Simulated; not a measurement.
Input file:

```yaml
crystal:
  periodic: [false, false, false]
  atoms:
    - {symbol: Cl, position_ang: [-1.576573, 0.022748, 0.000000]}
    - {symbol: H, position_ang: [0.347427, 0.022748, 0.000000]}
    - {symbol: Si, position_ang: [1.895427, 0.022748, 0.000000]}
    - {symbol: H, position_ang: [2.291861, -1.456765, 0.000000]}
basis:
  gaussian: {orbitals: "6-31G*"}
magnetization: {spin_polarized: false, initial_magnetization: 1}
correlation: {method: sc_nevpt2, electrons: valence, active_space: {window: {electrons: 5, orbitals: 5}}}
accuracy: high
```

```sh
$ dft run in.yaml --threads 1 --pin off --events-out ev --progress --plain --max-ram 2393MiB
```

Roughly how long does this take on 1 thread of Intel Xeon Platinum 8375C, shared host, and how much host memory?

7 s wall and 0.18 GiB.

```
729 factors; integrals over basis functions are off by at most 4.0e-9 eV
mean field evaluation 1: about -20390.4099 eV, gradient 1.9e1 eV
mean field evaluation 2: about -20390.4317 eV, gradient 1.9e1 eV
mean field evaluation 4: about -20392.7225 eV, gradient 3.6e0 eV
mean field evaluation 8: about -20393.0912 eV, gradient 4.4e-1 eV
mean field evaluation 16: about -20393.0929 eV, gradient 2.0e-8 eV
mean field evaluation 32: about -20393.0929 eV, gradient 6.5e-7 eV
mean field evaluation 64: about -20392.2480 eV, gradient 2.0e-1 eV
mean field evaluation 96: about -20393.0921 eV, gradient 3.5e-1 eV
mean field evaluation 128: about -20392.2451 eV, gradient 2.8e-1 eV
mean field -20393.09291794 eV, -749.4323417996 hartree, gradient 2.6e-8 eV, S^2 0.750000; 12 other end points of the search recorded, 0 dependent functions left out
reference -20393.09291794 eV, -749.4323417996 hartree; 17, 16 occupied and 25, 26 virtual orbitals, 729 factors
state -20394.03238808 eV, -749.4668666903 hartree
state -20394.03238808 eV, -749.4668666903 hartree; corrected -20398.47204012 eV, -749.6300208933 hartree
state -20393.90236196 eV, -749.4620883186 hartree
state -20393.90236196 eV, -749.4620883186 hartree; corrected -20398.32953327 eV, -749.6247838634 hartree
state -20394.03238808 eV, -749.4668666903 hartree; corrected -20398.47204012 eV, -749.6300208933 hartree
state -20393.99778740 eV, -749.4655951387 hartree
state -20393.99778740 eV, -749.4655951387 hartree; corrected -20398.40164361 eV, -749.6274338695 hartree
state -20394.03238808 eV, -749.4668666903 hartree; corrected -20398.47204012 eV, -749.6300208933 hartree
the orbitals are reached from a further start. From the first start the search ends at -20393.90234976 eV, -749.4620878704 hartree
Total energy: -20398.47204012 eV, -749.6300208933 hartree
```
